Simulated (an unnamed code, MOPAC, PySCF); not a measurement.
Quantity: vertical ionisation energy (energy after one electron is removed minus that of the parent at the parent's geometry), in eV, for 12 gas-phase cases. Each level is set beside frozen-core CCSD(T)/cc-pVTZ (unnamed code) at the same geometry; that level has limits of its own, so these are differences and not errors against nature. The cases were drawn at random from main-group species without core potentials whose T1 diagnostic is under 0.02 (0.04 for open shells) and whose DFT solution showed no instability where it was tested. HF, MP2 and DFT values come from PySCF or the unnamed code, semi-empirical ones (differences of heats of formation) from MOPAC.

| case | reference level | PBE-D3(BJ)/def2-TZVP |
|---|---|---|
| `C1=CC1` | 9.98 | 9.73 |
| `N/C=[SiH]\N` | 6.97 | 6.96 |
| `B=NCC` | 10.25 | 9.85 |
| `[SiH2]=[SiH][SiH3]` | 7.93 | 7.84 |
| `C=BNC` | 8.16 | 8.16 |
| `CCC[SiH3]` (C–C–C–Si torsion 180°) | 10.75 | 10.19 |
| `C#N` | 13.75 | 13.81 |
| `C=C=C` | 10.22 | 10.02 |
| `O` | 12.44 | 12.65 |
| `O[SiH2][SiH2][SiH3]` (H–O–Si–Si torsion 178°, O–Si–Si–Si torsion 51°) | 9.86 | 9.41 |
| `O[Si](O)=[SiH2]` (H–O–Si–Si torsion -19°, Si–Si–O–H torsion -165°) | 8.15 | 8.13 |
| `CO` | 10.94 | 10.63 |

| level | cases | mean signed difference | mean absolute difference | largest |
|---|---|---|---|---|
| B3LYP-D3(BJ)/def2-TZVP | 8 | -0.110 | 0.114 | -0.246 |
| PBE-D3(BJ)/def2-TZVP | 12 | -0.168 | 0.211 | -0.55 |
| frozen-core MP2/cc-pVTZ | 12 | +0.130 | 0.160 | +0.348 |
| B3LYP/6-31G* | 12 | -0.242 | 0.242 | -0.396 |
| PBE/6-31G* | 11 | -0.312 | 0.312 | -0.65 |
| SVWN5/6-31G* | 9 | -0.103 | 0.171 | -0.405 |
| minus the HOMO energy of AM1 | 12 | +0.094 | 0.279 | -0.93 |
| minus the HOMO energy of B3LYP-D3(BJ)/def2-TZVP | 8 | -2.78 | 2.78 | -3.59 |
| minus the HOMO energy of B3LYP/6-31G* | 12 | -3.04 | 3.04 | -4.54 |
| minus the HOMO energy of HF/3-21G | 12 | +0.122 | 0.377 | +0.83 |
| minus the HOMO energy of HF/6-31G* | 12 | +0.135 | 0.48 | +1.13 |
| minus the HOMO energy of HF/STO-3G | 12 | -2.10 | 2.10 | -4.39 |
| minus the HOMO energy of PBE-D3(BJ)/def2-TZVP | 12 | -3.73 | 3.73 | -5.48 |
| minus the HOMO energy of PM3 | 12 | -0.015 | 0.431 | -1.16 |
| minus the HOMO energy of PM6 | 12 | -0.423 | 0.49 | -1.50 |
| minus the HOMO energy of PM7 | 12 | +0.221 | 0.401 | +0.81 |
| minus the HOMO energy of SVWN5/6-31G* | 12 | -3.98 | 3.98 | -6.20 |
| HF/6-31G* | 11 | -1.32 | 1.32 | -1.72 |
| HF/cc-pVTZ | 12 | -1.32 | 1.32 | -1.73 |

PBE-D3(BJ)/def2-TZVP lies farthest off for `CCC[SiH3]` (C–C–C–Si torsion 180°) (-0.55 eV); `O[SiH2][SiH2][SiH3]` (H–O–Si–Si torsion 178°, O–Si–Si–Si torsion 51°) (-0.45 eV); `B=NCC` (-0.396 eV). It lies closest for `C=BNC` (+0.003 eV); `N/C=[SiH]\N` (-0.008 eV); `O[Si](O)=[SiH2]` (H–O–Si–Si torsion -19°, Si–Si–O–H torsion -165°) (-0.020 eV).
